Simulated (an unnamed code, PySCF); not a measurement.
Species: Al$_{2}$H$_{4}$ (charge 0, singlet). SMILES: [AlH2][AlH2]
Geometry: optimised at B3LYP-D3(BJ)/def2-TZVP (unnamed code).

Wanted: enthalpy of formation at 298 K, in kcal/mol. Conventions: six Cartesian d functions in 6-31G* and its kin unless marked 5d; spin-orbit terms left out; dispersion terms only where a functional's name holds one; open shells spin-unrestricted; non-relativistic; frozen cores in correlated levels. CBS marks a two-point X^-3 extrapolation of the correlation energy; Hartree-Fock from the larger set. Ab initio and DFT rows: single points at B3LYP-D3(BJ) geometries (unnamed code), with unscaled harmonic terms from B3LYP/6-31G* (unnamed code) at its own minima, enthalpies of formation by atomisation with measured atoms.

```tsv
species	coefficient	E at B3LYP/6-31G* (unnamed code), Eh	E at M06-2X/def2-TZVPD (PySCF), Eh	H(298 K) - E, kcal/mol
[AlH2][AlH2] (Al2H4)	+1	-487.22815	-487.16778	20.05
Al atom	-2	-242.36824	-242.34248	-
H atom	-4	-0.50027	-0.49815	-
```

The atoms take no thermal term, since their enthalpies of formation at 0 K are used: the result is the sum of coefficient times E, plus the molecule's thermal term, plus number times (enthalpy of formation minus H(298) - H(0)) over the atoms. Measured values of the atoms (G2/97 table in ASE), kcal/mol:

```json
[
 {"atom": "Al", "number": "2", "enthalpy of formation of the gas at 0 K": "78.23", "H(298) - H(0) of the element's standard state": "1.08"},
 {"atom": "H", "number": "4", "enthalpy of formation of the gas at 0 K": "51.63", "H(298) - H(0) of the element's standard state": "1.01"}
]
```

Coupled cluster (unnamed code) is a level with limits of its own, used here on species with T1 under 0.025 (0.045 for open shells) and stable references: CCSD(T)/CBS(cc-pV(T+d)Z,cc-pV(Q+d)Z). Value to compare with, CCSD(T)/CBS(cc-pV(T+d)Z,cc-pV(Q+d)Z) (unnamed code): 61.0 kcal/mol. 1 Eh = 627.5095 kcal/mol.

Task: Work the quantity out at each level, and compare with CCSD(T)/CBS(cc-pV(T+d)Z,cc-pV(Q+d)Z) (unnamed code).

Result: 
- B3LYP/6-31G*: the sum of coefficient times E is -0.49059 Eh, or -307.85 kcal/mol; the thermal terms add 20.05; the atoms' measured terms add 356.78. Result: 69.0 kcal/mol. Its difference against CCSD(T)/CBS(cc-pV(T+d)Z,cc-pV(Q+d)Z) (unnamed code) is 8.0 kcal/mol.
- M06-2X/def2-TZVPD: the sum of coefficient times E is -0.49022 Eh, or -307.62 kcal/mol; the thermal terms add 20.05; the atoms' measured terms add 356.78. Result: 69.2 kcal/mol. Its difference against CCSD(T)/CBS(cc-pV(T+d)Z,cc-pV(Q+d)Z) (unnamed code) is 8.2 kcal/mol.
